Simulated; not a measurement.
**Which method gave which barrier?**

Saddle point of C2H4ClF, singlet (C₂H₄ClF (FCCCl) → C₂H₃Cl (C=CCl) + HF; bonds formed: F1–H8; bonds broken: F1–C2, C5–H8), PBE0-D4/def2-TZVP structure:

```xyz
8
angstrom
F -1.6713 -0.5513 -0.1379
C 0.1816 -0.6024 -0.3801
H 0.1392 -0.5326 -1.4592
H 0.2801 -1.5910 0.0495
C 0.4030 0.5226 0.4167
Cl 0.7429 2.0593 -0.3337
H 0.8395 0.4133 1.4012
H -0.9150 0.2823 0.4435
```

Program: an electronic-structure code. Basis: def2-TZVPP, with def2-QZVPP for the basis limit. Cores are frozen in the correlated methods. Extrapolation: Hartree–Fock as exp(−7.88 √X), correlation as X^−2.97. Four methods, as single points on the PBE0-D4 structures, gave these electronic barriers from the start structure: 53.90, 63.74, 67.03, 81.93 kcal/mol.

The methods were, in alphabetical order, CCSD(T), HF, PBE0-D4, SPW92. Which gave which? (Judge from chemistry; the calculation decides.)

Computed: SPW92 53.90; PBE0-D4 63.74; CCSD(T) 67.03; HF 81.93 kcal/mol. For comparison, CCSD(T) at an estimated basis limit (MP2 extrapolated from triple and quadruple zeta, plus CCSD(T) − MP2 in triple zeta) gives 65.91 kcal/mol.

No T1 diagnostic of these runs exceeds 0.019.

For scale, one of the runs: CCSD(T)/def2-TZVPP, 191 basis functions, launched by `dft run in.yaml --threads 2 --pin off --events-out ev --progress --plain --max-ram 4352MiB`. Time: 58 s of wall clock on 2 CPU threads of an Arm Neoverse V2; the host was shared. Peak host memory: 2.2 GiB.
